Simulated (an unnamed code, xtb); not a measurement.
Pulling on the S1–H2 bond in H2S (SMILES S) (multiplicity 1 held, fragments rigid). Energies count from the point at 1.343 Å.
Geometry at that point (charge 0, multiplicity 1):
```xyz
3

S     -0.0004     0.1031     0.0000
H     -0.9673    -0.8283     0.0000
H      0.9732    -0.8214     0.0000
```

```csv
level,energy at R = 4.296 Å (eV),minus FCI/6-31G,cost
GFN2-xTB,4.275,1.185,-
R-HF/6-31G,7.587,4.497,-
U-HF/6-31G,2.411,-0.678,-
R-MP2/6-31G,3.925,0.835,-
U-MP2/6-31G,2.963,-0.126,-
R-SCS-MP2/6-31G,3.309,0.219,-
U-SCS-MP2/6-31G,3.023,-0.067,-
R-CCSD/6-31G,3.199,0.109,-
U-CCSD/6-31G,3.083,-0.007,-
R-CCSD(T)/6-31G,2.998,-0.092,-
U-CCSD(T)/6-31G,3.090,0.000,-
R-CCSDT/6-31G,3.091,0.001,-
R-CCSDT(Q)/6-31G,3.089,-0.001,-
"CASSCF(4,3)/6-31G",2.952,-0.137,-
"SC-NEVPT2 on CASSCF(4,3)/6-31G",3.082,-0.007,×1
"FIC-NEVPT4(SD) on CASSCF(4,3)/6-31G",3.076,-0.014,×1
"FIC-MRCISD on CASSCF(4,3)/6-31G",3.078,-0.011,-
"FIC-MRCISD+Q on CASSCF(4,3)/6-31G",3.083,-0.006,×1
FCI/6-31G,3.090,0.000,-
```

At 4.296 Å R-CCSD ends 0.109 eV above full CI and R-CCSD(T) 0.092 eV below it: this is a failure of these methods on a closed-shell reference at a broken bond, not the bond's true energy. Full CI is exact for the correlated electrons in its own basis alone.

The rows run from 2.411 (U-HF/6-31G) to 7.587 eV (R-HF/6-31G).

R- and RO- levels are restricted; in cc, def2 and unpolarised 6-31G sets they are followed outwards from rest. U- levels take the lowest unrestricted solution at each point, which mixes spins at long bonds. Active spaces are followed from a long bond inwards. Full CI gives the lowest state of the spin. Curves can end on different states.

Cores are frozen in the correlated methods.

Doubts at one or more of the structures used: a restricted determinant that unrestricted orbitals would lower (R-HF/6-31G, R-MP2/6-31G, R-SCS-MP2/6-31G, R-CCSD/6-31G, R-CCSD(T)/6-31G, R-CCSDT/6-31G, R-CCSDT(Q)/6-31G); a spin-contaminated determinant (U-HF/6-31G, U-MP2/6-31G, U-SCS-MP2/6-31G, U-CCSD/6-31G, U-CCSD(T)/6-31G); other coupled-cluster roots lie near (R-CCSD/6-31G, R-CCSD(T)/6-31G, R-CCSDT/6-31G, R-CCSDT(Q)/6-31G); active orbitals that take no part (CASSCF(4,3)/6-31G, SC-NEVPT2 on CASSCF(4,3)/6-31G, FIC-NEVPT4(SD) on CASSCF(4,3)/6-31G, FIC-MRCISD on CASSCF(4,3)/6-31G, FIC-MRCISD+Q on CASSCF(4,3)/6-31G).

The values were computed with the unnamed code with Gaussian orbitals; xtb for the GFN methods. Each number belongs to the level named beside it. The GFN methods have no spin term and hold the electronic entropy of 300 K.

Costs are rough ratios of core time to SC-NEVPT2 on CASSCF(4,3)/6-31G (about 0.8 s over the structures, on one shared machine); a dash marks a level with no comparable run of its own.
